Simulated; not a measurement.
## Equilibrium lattice constant a of Te (model structure, started from the dhcp type, P6₃/mmc, No. 194, 4 atoms in the cell) at several levels of theory

No measured value is used here. Both a and c were relaxed. The cell kept the dhcp stacking but flattened along c (to 8.4–8.5 Å), far from close packing: each atom's nearest neighbours lie in the adjacent layers, and a is a longer distance within a layer.

| level (code) | value (Å) |
|---|---|
| PBE | … |
| PBEsol | 4.055 |
| PBE-D3(BJ) | 4.048 |

### Question
Fill in the missing entries.

### Answer

- PBE, value (Å): 4.196

The program's density-functional and Hartree–Fock values are scalar-relativistic unless marked +SOC, with PAW data made under PBE.

A model structure was made by putting elements into a prototype or built by hand; it is no filed structure, need not be a known phase, and can be a saddle point held by its symmetry.
